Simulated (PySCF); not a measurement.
Molecule: SMILES CC(C)[N+](=O)[O-], C₃H₇NO₂.

Numbering as in the mapped SMILES `[CH3:1][CH:2]([CH3:3])[N+:4](=[O:5])[O-:6]`. Hydrogens are named by the atom that carries them.

Geometry PBE0-D3(BJ)/def2-SVP throughout; GIAO in PySCF 2.14.0 with density-fitted response routines, gas phase, one conformer, non-relativistic; equivalent atoms averaged; basis pcSseg-1.

Problem. How do the shifts δ (against TMS, NH3, H2O at the same level) depend on the functional? (ppm; last column core-seconds on 1 thread of an Arm Neoverse V2, shared host)

Solution. 
```
functional          kind    C2  C1/C3     N4  O5/O6  H(C2)  H(C1)/H(C3)  core-s
        HF  Hartree–Fock  75.6   20.7  509.7  680.3   4.17         1.52     3.7
       LDA           LDA  84.1   23.2  419.9  662.8   4.32         1.44      11
       PBE           GGA  81.6   23.4  404.6  642.8   4.21         1.44      14
      BLYP           GGA  83.7   24.1  414.6  651.9   4.21         1.45      14
      BP86           GGA  82.0   23.6  405.3  640.6   4.21         1.45      14
      OPBE           GGA  77.0   22.4  381.7  620.2   4.18         1.43      14
```

Problem. Which nucleus moves most, in ppm?

Solution. N4 (nitrogen bonded to C, 2 O): from 381.7 ppm with OPBE to 509.7 ppm with HF. The smallest spread is 0.09 ppm, at H(C1)/H(C3). Proton shifts span only some 12 ppm, so a few tenths of a ppm matter as much there as several ppm in carbon.
